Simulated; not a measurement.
Reaction: N2O (nitrous oxide, SMILES N#[N+][O-]) → N2O (parent SMILES [N+](#N)[O-], triplet)
Each species at its own B3LYP-D3(BJ)/def2-TZVP minimum.

Wanted: adiabatic triplet-singlet gap (0 K, harmonic B3LYP-D3(BJ) zero-point energies), in kcal/mol. Radicals and triplets start from unrestricted determinants; spin-orbit coupling is neglected. CBS(X,Y): correlation extrapolated as X^-3, Hartree-Fock from the larger set (Q,5: extrapolated as (X+1)exp(-9√X)). A bracket is a step between two methods taken in the basis named. Functionals run without relativity, which enters their misses. Double hybrids freeze cores in their MP2 part. '+ core + X2C': CCSD(T) terms for core correlation (cc-pwCVTZ) and scalar relativity (cc-pVTZ-DK). The UHF reference of N2O (parent SMILES N#[N+][O-], triplet) is spin-contaminated (<S^2> up to 0.20 over the pure value in the sets run). The spin of N2O (parent SMILES N#[N+][O-], triplet) was assumed, and the state is the lowest solution found for it.

CCSD(T)/CBS(cc-pVQZ,cc-pV5Z) + [CCSDT(Q) - CCSD(T)]/cc-pVTZ + core + X2C gives 72.7 kcal/mol.

Task: How far off this value is PBE/def2-TZVPD, in which direction, and which of these levels come nearer: r2SCAN/def2-TZVPD, PBE0/def2-TZVPD, wB97M-V/def2-TZVPD, B2PLYP/def2-TZVPD, CCSD(T)/CBS(cc-pVQZ,cc-pV5Z) + core + X2C?

Result: PBE gives 71.5 kcal/mol, 1.2 kcal/mol below it. Differences of the others: r2SCAN/def2-TZVPD -5.4; PBE0/def2-TZVPD -4.6; wB97M-V/def2-TZVPD -2.9; B2PLYP/def2-TZVPD 2.0; CCSD(T)/CBS(cc-pVQZ,cc-pV5Z) + core + X2C 1.2 kcal/mol. Nearer than PBE: none.
